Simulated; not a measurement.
**Smallest direct gap on the k points sampled of zinc-blende HgS (metastable phase) at several levels of theory**

No measured gap is used here.

```json
[
 {"level (code)": "LDA+SOC", "value (eV)": "0.11", "cell (Å³/atom)": "24.91"},
 {"level (code)": "PBEsol+SOC", "value (eV)": "0.11", "cell (Å³/atom)": "24.91"},
 {"level (code)": "B3LYP (VWN-RPA form)", "value (eV)": "0.60", "cell (Å³/atom)": "24.91"},
 {"level (code)": "HSE06", "value (eV)": "0.43", "cell (Å³/atom)": "24.91"},
 {"level (code)": "HSE06+SOC", "value (eV)": "0.38", "cell (Å³/atom)": "24.91"},
 {"level (code)": "HSE06-D3(BJ)", "value (eV)": "0.43", "cell (Å³/atom)": "24.94"},
 {"level (code)": "LC-ωPBE", "value (eV)": "5.02", "cell (Å³/atom)": "24.72"},
 {"level (code)": "PBE0", "value (eV)": "0.99", "cell (Å³/atom)": "24.91"},
 {"level (code)": "Hartree–Fock", "value (eV)": "6.53", "cell (Å³/atom)": "24.91"}
]
```

At these levels the smallest gap is indirect and lower: LDA+SOC 0.04, PBEsol+SOC 0.04 eV. LDA and PBEsol put the s-like conduction level of this phase below the p-like valence top (inverted bands), so their small gaps open between p-like levels through spin–orbit coupling and aren't the ordinary s–p gap. Computed values are for a static lattice. Levels without +SOC have no spin–orbit coupling; where heavier elements are present it shifts gaps, mostly down, and can invert bands.  Values are at a published cell; HSE06-D3(BJ) at the level's own relaxed cell; LC-ωPBE at the level's own equilibrium cell. Cutoffs and k meshes differ between the levels. The program's density-functional and Hartree–Fock values are scalar-relativistic unless marked +SOC, with PAW data made under PBE.

The program is a first-principles code.
